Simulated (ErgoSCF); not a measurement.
# HS (SMILES [SH]): UHF/def2-TZVPPD, part 2 of 2

ErgoSCF 3.8. The steps go on from the part before.

## 3. The distorted shape at the same level

input.xyz reads:

```xyz
2
HS
S      1.476790    -0.482730     0.759416
H     -0.568010     0.185670    -0.292090
```

input.ego reads:

```
# HS, HF
set_nthreads(1)
scf.use_diagonalization = 1
basis = "def2-TZVPPD"
spin_polarization = 1
scf.max_number_of_iterations = 120
charge = 0
tmpdir = "."
scf.output_mulliken_pop = 1
molecule "input.xyz"
run "HF"
```

The basis set def2-TZVPPD is read from a file made from the Basis Set Exchange's data (not shown).

On the command line:

```bash
ergo < input.ego
```

Output:

```text
INMA ERGO version 3.8
INMA  use_diagonalization := 1
INMA  basis := def2-TZVPPD
INMA Basis really set to def2-TZVPPD
INMA  spin_polarization := 1
INMA  max_number_of_iterations := 120
INMA  charge := 0
INMA  output_mulliken_pop := 1
INMA running HF
INMA Running HF
INSC SCF_general constructor, number of basis functions: 68
INSC Min internuclear distance:      4.52495 a.u.  =      2.39450 Angstrom
INSC Max internuclear distance:      4.52495 a.u.  =      2.39450 Angstrom
INSC Euclidean norm of overlap matrix =          3.73601849977  (acc 1.49e-08)
INSC Euclidean norm of invCholFactor after truncation =          9.15072701198
INSC Beginning of SCF cycle 1
INSC nuclearEnergy, energy_2el, energy = 3.535951, 56.772086, -122.591996
INSC Energy   1 =       -122.59199639653
INSC maxabs FDS-SDF (alpha) is     5.36
INSC maxabs FDS-SDF (beta ) is     4.76
INDE E_HOMO =         -4.28664809222
INDE E_LUMO =         -3.87489285077
INDE E_HOMO =         -4.77373524729
INDE E_LUMO =         -4.24388418241
INSC <S2>_exact =   0.750, <S2> =          0.75000473600
INSC Beginning of SCF cycle 2
INSC nuclearEnergy, energy_2el, energy = 3.535951, 233.249855, -370.992121
INSC Energy   2 =       -370.99212121727
INSC maxabs FDS-SDF (alpha) is     1.27
INSC maxabs FDS-SDF (beta ) is     1.76
INSC using DIIS to get combined Fock matrix, number of iters used for DIIS:  2
INDE E_HOMO =          0.03127749748
INDE E_LUMO =          0.07561048369
INDE E_HOMO =          0.04147061913
INDE E_LUMO =          0.04147061913
INSC <S2>_exact =   0.750, <S2> =          0.96998592431
INSC Beginning of SCF cycle 3
INSC nuclearEnergy, energy_2el, energy = 3.535951, 132.652758, -395.485567
INSC Energy   3 =       -395.48556722124  ( diff    -24.493446003973020 )
INSC maxabs FDS-SDF (alpha) is    0.415
INSC maxabs FDS-SDF (beta ) is    0.401
INSC using DIIS to get combined Fock matrix, number of iters used for DIIS:  3
INDE E_HOMO =         -0.77491913710
INDE E_LUMO =         -0.35288176911
INDE E_HOMO =         -0.71849277540
INDE E_LUMO =         -0.66780582735
INSC <S2>_exact =   0.750, <S2> =          0.76599467122
INSC Beginning of SCF cycle 4
INSC nuclearEnergy, energy_2el, energy = 3.535951, 162.927888, -397.558981
INSC Energy   4 =       -397.55898149872  ( diff     -2.073414277478776 )
INSC maxabs FDS-SDF (alpha) is    0.192
INSC maxabs FDS-SDF (beta ) is     0.17
INSC using DIIS to get combined Fock matrix, number of iters used for DIIS:  4
INDE E_HOMO =         -0.36987436731
INDE E_LUMO =         -0.20246492970
INDE E_HOMO =         -0.32610878017
INDE E_LUMO =         -0.18049065521
INSC <S2>_exact =   0.750, <S2> =          0.77008593979
INSC Beginning of SCF cycle 5
INSC nuclearEnergy, energy_2el, energy = 3.535951, 155.599050, -397.931199
INSC Energy   5 =       -397.93119864853  ( diff     -0.372217149808137 )
INSC maxabs FDS-SDF (alpha) is   0.0245
INSC maxabs FDS-SDF (beta ) is   0.0251
INSC using DIIS to get combined Fock matrix, number of iters used for DIIS:  5
INDE E_HOMO =         -0.39590399791
INDE E_LUMO =         -0.05934978950
INDE E_HOMO =         -0.36250588180
INDE E_LUMO =         -0.04956034256
INSC <S2>_exact =   0.750, <S2> =          0.78827581484
INSC Beginning of SCF cycle 6
INSC nuclearEnergy, energy_2el, energy = 3.535951, 155.278643, -397.945783
INSC Energy   6 =       -397.94578340415  ( diff     -0.014584755619580 )
INSC maxabs FDS-SDF (alpha) is   0.0121
INSC maxabs FDS-SDF (beta ) is   0.0184
INSC using DIIS to get combined Fock matrix, number of iters used for DIIS:  6
INDE E_HOMO =         -0.40996967309
INDE E_LUMO =         -0.05246622932
INDE E_HOMO =         -0.38121473896
INDE E_LUMO =         -0.04808677968
INSC <S2>_exact =   0.750, <S2> =          0.82616060294
INSC Beginning of SCF cycle 7
INSC nuclearEnergy, energy_2el, energy = 3.535951, 155.357668, -397.951484
INSC Energy   7 =       -397.95148395478  ( diff     -0.005700550638437 )
INSC maxabs FDS-SDF (alpha) is   0.0172
INSC maxabs FDS-SDF (beta ) is   0.0223
INSC using DIIS to get combined Fock matrix, number of iters used for DIIS:  7
INDE E_HOMO =         -0.40995756173
INDE E_LUMO =         -0.04783934842
INDE E_HOMO =         -0.38186160111
INDE E_LUMO =         -0.04600019684
INSC <S2>_exact =   0.750, <S2> =          0.86500013938
INSC Beginning of SCF cycle 8
INSC nuclearEnergy, energy_2el, energy = 3.535951, 155.342649, -397.955541
INSC Energy   8 =       -397.95554062168  ( diff     -0.004056666895735 )
INSC maxabs FDS-SDF (alpha) is   0.0214
INSC maxabs FDS-SDF (beta ) is   0.0249
INSC using DIIS to get combined Fock matrix, number of iters used for DIIS:  8
INDE E_HOMO =         -0.41177645467
INDE E_LUMO =         -0.05402453958
INDE E_HOMO =         -0.38671391995
INDE E_LUMO =         -0.03564295124
INSC <S2>_exact =   0.750, <S2> =          0.77523795663
INSC Beginning of SCF cycle 9
INSC nuclearEnergy, energy_2el, energy = 3.535951, 155.306312, -397.944264
INSC Energy   9 =       -397.94426366316  ( diff      0.011276958523467 )
INSC maxabs FDS-SDF (alpha) is  0.00424
INSC maxabs FDS-SDF (beta ) is  0.00398
INSC restarting DIIS because energy did not improve.
INSC mixing best Fock matrix so far with next one, stepLength =   0.400000
INDE E_HOMO =         -0.41091016298
INDE E_LUMO =         -0.04345694000
INDE E_HOMO =         -0.38217878057
INDE E_LUMO =         -0.04370143155
INSC <S2>_exact =   0.750, <S2> =          0.90464197665
INSC Beginning of SCF cycle 10
INSC nuclearEnergy, energy_2el, energy = 3.535951, 155.334006, -397.959401
INSC Energy  10 =       -397.95940092788  ( diff     -0.003860306195691 )
INSC maxabs FDS-SDF (alpha) is   0.0243
INSC maxabs FDS-SDF (beta ) is   0.0268
INSC mixing best Fock matrix so far with next one, stepLength =   0.400000
INSC increased steplength by factor 1.1, stepLength =   0.440000
INDE E_HOMO =         -0.41236103559
INDE E_LUMO =         -0.03844283351
INDE E_HOMO =         -0.38249343156
INDE E_LUMO =         -0.04092613781
INSC <S2>_exact =   0.750, <S2> =          0.95359635915
INSC Beginning of SCF cycle 11
INSC nuclearEnergy, energy_2el, energy = 3.535951, 155.331555, -397.963969
INSC Energy  11 =       -397.96396917677  ( diff     -0.004568248894600 )
INSC maxabs FDS-SDF (alpha) is   0.0268
INSC maxabs FDS-SDF (beta ) is   0.0286
INSC mixing best Fock matrix so far with next one, stepLength =   0.440000
INSC increased steplength by factor 1.1, stepLength =   0.484000
INDE E_HOMO =         -0.41282556179
INDE E_LUMO =         -0.03212727337
INDE E_HOMO =         -0.38269608544
INDE E_LUMO =         -0.03716898197
INSC <S2>_exact =   0.750, <S2> =          1.01703212982
INSC Beginning of SCF cycle 12
INSC nuclearEnergy, energy_2el, energy = 3.535951, 155.332571, -397.969657
INSC Energy  12 =       -397.96965658947  ( diff     -0.005687412704106 )
INSC maxabs FDS-SDF (alpha) is   0.0286
INSC maxabs FDS-SDF (beta ) is   0.0299
INSC mixing best Fock matrix so far with next one, stepLength =   0.484000
INSC increased steplength by factor 1.1, stepLength =   0.532400
INDE E_HOMO =         -0.41335122233
INDE E_LUMO =         -0.02426225980
INDE E_HOMO =         -0.38270840397
INDE E_LUMO =         -0.03214658071
INSC <S2>_exact =   0.750, <S2> =          1.09516684091
INSC Beginning of SCF cycle 13
INSC nuclearEnergy, energy_2el, energy = 3.535951, 155.336567, -397.976354
INSC Energy  13 =       -397.97635402275  ( diff     -0.006697433276599 )
INSC maxabs FDS-SDF (alpha) is   0.0294
INSC maxabs FDS-SDF (beta ) is   0.0302
INSC mixing best Fock matrix so far with next one, stepLength =   0.532400
INSC increased steplength by factor 1.1, stepLength =   0.585640
INDE E_HOMO =         -0.41386987082
INDE E_LUMO =         -0.01480462447
INDE E_HOMO =         -0.38249448415
INDE E_LUMO =         -0.02570557331
INSC <S2>_exact =   0.750, <S2> =          1.18478574502
INSC Beginning of SCF cycle 14
INSC nuclearEnergy, energy_2el, energy = 3.535951, 155.343289, -397.983618
INSC Energy  14 =       -397.98361830660  ( diff     -0.007264283845927 )
INSC maxabs FDS-SDF (alpha) is   0.0287
INSC maxabs FDS-SDF (beta ) is   0.0291
INSC using DIIS to get combined Fock matrix, number of iters used for DIIS:  1
INDE E_HOMO =         -0.41462433169
INDE E_LUMO =          0.00399589614
INDE E_HOMO =         -0.38176538027
INDE E_LUMO =         -0.01164023996
INSC <S2>_exact =   0.750, <S2> =          1.33972652812
INSC Beginning of SCF cycle 15
INSC nuclearEnergy, energy_2el, energy = 3.535951, 155.360235, -397.994898
INSC Energy  15 =       -397.99489830809  ( diff     -0.011280001494129 )
INSC maxabs FDS-SDF (alpha) is   0.0236
INSC maxabs FDS-SDF (beta ) is   0.0236
INSC using DIIS to get combined Fock matrix, number of iters used for DIIS:  2
INDE E_HOMO =         -0.41536665307
INDE E_LUMO =          0.07230149027
INDE E_HOMO =         -0.37672576209
INDE E_LUMO =          0.00186463180
INSC <S2>_exact =   0.750, <S2> =          1.70867411353
INSC Beginning of SCF cycle 16
INSC nuclearEnergy, energy_2el, energy = 3.535951, 155.456630, -398.003262
INSC Energy  16 =       -398.00326181534  ( diff     -0.008363507252341 )
INSC maxabs FDS-SDF (alpha) is   0.0173
INSC maxabs FDS-SDF (beta ) is   0.0178
INSC using DIIS to get combined Fock matrix, number of iters used for DIIS:  3
INDE E_HOMO =         -0.41246261305
INDE E_LUMO =          0.03046524389
INDE E_HOMO =         -0.37955982491
INDE E_LUMO =         -0.00051869409
INSC <S2>_exact =   0.750, <S2> =          1.57390203320
INSC Beginning of SCF cycle 17
INSC nuclearEnergy, energy_2el, energy = 3.535951, 155.380654, -398.006520
INSC Energy  17 =       -398.00652026274  ( diff     -0.003258447399560 )
INSC maxabs FDS-SDF (alpha) is  0.00582
INSC maxabs FDS-SDF (beta ) is  0.00539
INSC using DIIS to get combined Fock matrix, number of iters used for DIIS:  4
INDE E_HOMO =         -0.41407263354
INDE E_LUMO =          0.04432680486
INDE E_HOMO =         -0.37948057827
INDE E_LUMO =         -0.00079561400
INSC <S2>_exact =   0.750, <S2> =          1.62620288891
INSC Beginning of SCF cycle 18
INSC nuclearEnergy, energy_2el, energy = 3.535951, 155.402759, -398.007030
INSC Energy  18 =       -398.00703000745  ( diff     -0.000509744707074 )
INSC maxabs FDS-SDF (alpha) is  0.00116
INSC maxabs FDS-SDF (beta ) is  0.00122
INSC using DIIS to get combined Fock matrix, number of iters used for DIIS:  5
INDE E_HOMO =         -0.41368697829
INDE E_LUMO =          0.04187309681
INDE E_HOMO =         -0.37902169873
INDE E_LUMO =         -0.00055780294
INSC <S2>_exact =   0.750, <S2> =          1.61885782774
INSC Beginning of SCF cycle 19
INSC nuclearEnergy, energy_2el, energy = 3.535951, 155.396470, -398.007057
INSC Energy  19 =       -398.00705652841  ( diff     -0.000026520962422 )
INSC maxabs FDS-SDF (alpha) is  0.00015
INSC maxabs FDS-SDF (beta ) is 0.000293
INSC using DIIS to get combined Fock matrix, number of iters used for DIIS:  6
INDE E_HOMO =         -0.41373638010
INDE E_LUMO =          0.04120804306
INDE E_HOMO =         -0.37909062712
INDE E_LUMO =         -0.00060957001
INSC <S2>_exact =   0.750, <S2> =          1.61684700469
INSC Beginning of SCF cycle 20
INSC nuclearEnergy, energy_2el, energy = 3.535951, 155.396645, -398.007057
INSC Energy  20 =       -398.00705660986  ( diff     -0.000000081447013 )
INSC maxabs FDS-SDF (alpha) is  0.00025
INSC maxabs FDS-SDF (beta ) is 0.000284
INSC using DIIS to get combined Fock matrix, number of iters used for DIIS:  7
INDE E_HOMO =         -0.41379864707
INDE E_LUMO =          0.04183331076
INDE E_HOMO =         -0.37912789303
INDE E_LUMO =         -0.00062726487
INSC <S2>_exact =   0.750, <S2> =          1.61881033215
INSC Beginning of SCF cycle 21
INSC nuclearEnergy, energy_2el, energy = 3.535951, 155.397326, -398.007058
INSC Energy  21 =       -398.00705799804  ( diff     -0.000001388178305 )
INSC maxabs FDS-SDF (alpha) is 2.92e-05
INSC maxabs FDS-SDF (beta ) is 1.56e-05
INSC using DIIS to get combined Fock matrix, number of iters used for DIIS:  8
INDE E_HOMO =         -0.41377757626
INDE E_LUMO =          0.04192561777
INDE E_HOMO =         -0.37912170453
INDE E_LUMO =         -0.00061311911
INSC <S2>_exact =   0.750, <S2> =          1.61906306011
INSC Beginning of SCF cycle 22
INSC nuclearEnergy, energy_2el, energy = 3.535951, 155.397308, -398.007058
INSC Energy  22 =       -398.00705799314  ( diff      0.000000004897799 )
INSC maxabs FDS-SDF (alpha) is 4.18e-05
INSC maxabs FDS-SDF (beta ) is 4.14e-05
INSC restarting DIIS because energy did not improve.
INSC mixing best Fock matrix so far with next one, stepLength =   0.585640
INDE E_HOMO =         -0.41378497368
INDE E_LUMO =          0.04183336062
INDE E_HOMO =         -0.37912232142
INDE E_LUMO =         -0.00061993760
INSC <S2>_exact =   0.750, <S2> =          1.61880024584
INSC Beginning of SCF cycle 23
INSC nuclearEnergy, energy_2el, energy = 3.535951, 155.397258, -398.007058
INSC Energy  23 =       -398.00705800607  ( diff     -0.000000008027882 )
INSC maxabs FDS-SDF (alpha) is 2.26e-05
INSC maxabs FDS-SDF (beta ) is 1.39e-05
INSC mixing best Fock matrix so far with next one, stepLength =   0.585640
INSC increased steplength by factor 1.1, stepLength =   0.644204
INDE E_HOMO =         -0.41377903396
INDE E_LUMO =          0.04183357034
INDE E_HOMO =         -0.37912241146
INDE E_LUMO =         -0.00061765013
INSC <S2>_exact =   0.750, <S2> =          1.61879316125
INSC Beginning of SCF cycle 24
INSC nuclearEnergy, energy_2el, energy = 3.535951, 155.397231, -398.007058
INSC Energy  24 =       -398.00705801080  ( diff     -0.000000004731419 )
INSC maxabs FDS-SDF (alpha) is 1.76e-05
INSC maxabs FDS-SDF (beta ) is  1.2e-05
INSC mixing best Fock matrix so far with next one, stepLength =   0.644204
INSC increased steplength by factor 1.1, stepLength =   0.708624
INDE E_HOMO =         -0.41377591678
INDE E_LUMO =          0.04183393557
INDE E_HOMO =         -0.37912420900
INDE E_LUMO =         -0.00061706202
INSC <S2>_exact =   0.750, <S2> =          1.61878770179
INSC Beginning of SCF cycle 25
INSC nuclearEnergy, energy_2el, energy = 3.535951, 155.397217, -398.007058
INSC Energy  25 =       -398.00705801390  ( diff     -0.000000003106265 )
INSC maxabs FDS-SDF (alpha) is 1.34e-05
INSC maxabs FDS-SDF (beta ) is 1.01e-05
INSC mixing best Fock matrix so far with next one, stepLength =   0.708624
INSC increased steplength by factor 1.1, stepLength =   0.779487
INDE E_HOMO =         -0.41377427518
INDE E_LUMO =          0.04183438774
INDE E_HOMO =         -0.37912642829
INDE E_LUMO =         -0.00061718570
INSC <S2>_exact =   0.750, <S2> =          1.61878369327
INSC Beginning of SCF cycle 26
INSC nuclearEnergy, energy_2el, energy = 3.535951, 155.397208, -398.007058
INSC Energy  26 =       -398.00705801587  ( diff     -0.000000001964167 )
INSC maxabs FDS-SDF (alpha) is 9.96e-06
INSC maxabs FDS-SDF (beta ) is 8.21e-06
INSC mixing best Fock matrix so far with next one, stepLength =   0.779487
INSC increased steplength by factor 1.1, stepLength =   0.857436
INDE E_HOMO =         -0.41377337189
INDE E_LUMO =          0.04183485451
INDE E_HOMO =         -0.37912844065
INDE E_LUMO =         -0.00061751245
INSC <S2>_exact =   0.750, <S2> =          1.61878092610
INSC Beginning of SCF cycle 27
INSC nuclearEnergy, energy_2el, energy = 3.535951, 155.397202, -398.007058
INSC Energy  27 =       -398.00705801706  ( diff     -0.000000001187800 )
INSC maxabs FDS-SDF (alpha) is 7.18e-06
INSC maxabs FDS-SDF (beta ) is 6.52e-06
INSC using DIIS to get combined Fock matrix, number of iters used for DIIS:  1
INDE E_HOMO =         -0.41377275588
INDE E_LUMO =          0.04183535546
INDE E_HOMO =         -0.37913028624
INDE E_LUMO =         -0.00061788060
INSC <S2>_exact =   0.750, <S2> =          1.61877888066
INSC Beginning of SCF cycle 28
INSC nuclearEnergy, energy_2el, energy = 3.535951, 155.397197, -398.007058
INSC Energy  28 =       -398.00705801783  ( diff     -0.000000000778186 )
INSC maxabs FDS-SDF (alpha) is 4.64e-06
INSC maxabs FDS-SDF (beta ) is 4.77e-06
INSC using DIIS to get combined Fock matrix, number of iters used for DIIS:  2
INDE E_HOMO =         -0.41377193153
INDE E_LUMO =          0.04183639329
INDE E_HOMO =         -0.37913338835
INDE E_LUMO =         -0.00061855190
INSC <S2>_exact =   0.750, <S2> =          1.61877646038
INSC Beginning of SCF cycle 29
INSC nuclearEnergy, energy_2el, energy = 3.535951, 155.397189, -398.007058
INSC Energy  29 =       -398.00705801845  ( diff     -0.000000000621412 )
INSC maxabs FDS-SDF (alpha) is  7.5e-07
INSC maxabs FDS-SDF (beta ) is  1.1e-06
INSC using DIIS to get combined Fock matrix, number of iters used for DIIS:  3
INDE E_HOMO =         -0.41377215089
INDE E_LUMO =          0.04183660945
INDE E_HOMO =         -0.37913304602
INDE E_LUMO =         -0.00061850484
INSC <S2>_exact =   0.750, <S2> =          1.61877845890
INSC Beginning of SCF cycle 30
INSC nuclearEnergy, energy_2el, energy = 3.535951, 155.397189, -398.007058
INSC Energy  30 =       -398.00705801848  ( diff     -0.000000000020577 )
INSC maxabs FDS-SDF (alpha) is 8.65e-08
INSC maxabs FDS-SDF (beta ) is 9.61e-08
RESC CONVERGED after  30 iterations.
RESC FINAL ENERGY:       -398.00705801848
RESC FINAL <S2> =          1.61877845890
TISC Main SCF loop took     34.71 usr cpu s       0.07 sys cpu s      34.87 wall s
INSC SCF: dipole_moment_x [atomic units] =      -0.05308440
INSC SCF: dipole_moment_y [atomic units] =       0.01735212
INSC SCF: dipole_moment_z [atomic units] =      -0.02729781
INSC Sum of Mulliken charges (electrons):      17.0000000
INSC Mulliken charge of atom 0 =      -0.0229058
INSC Mulliken charge of atom 1 =       0.0229058
INSC Sum of Mulliken atomic charges:       0.0000000
INSC Mulliken spin density of atom 0 =       1.9515302
INSC Mulliken spin density of atom 1 =      -0.9515302
INSC Sum of Mulliken atomic spin densities:       1.0000000
```

It took 35 s on 1 thread of Intel Xeon Platinum 8488C (Sapphire Rapids), shared host; peak memory 0.26 GiB.

## 4. Outcome

The summary covers parts 1 to 2.

Level: UHF/def2-TZVPPD.

| quantity | value |
| --- | --- |
| first shape: total energy | -398.09962 Eh |
| first shape: dipole moment | 0.84 D |
| first shape: ⟨S²⟩ | 0.764 |
| distorted shape: total energy | -398.00706 Eh |
| distorted shape: dipole moment | 0.16 D |
| distorted shape: ⟨S²⟩ | 1.619 |
| energy change with the S1–H2 bond stretched from 1.330 to 2.395 Å | 2.519 eV |

In words: With the S1–H2 bond stretched from 1.330 to 2.395 Å the energy rises by 2.52 eV (58 kcal/mol). The first shape isn't relaxed at this level, so the change isn't measured from a minimum. ⟨S²⟩ (distorted shape) is 1.62 where a pure doublet has 0.75: the reference is spin-contaminated.
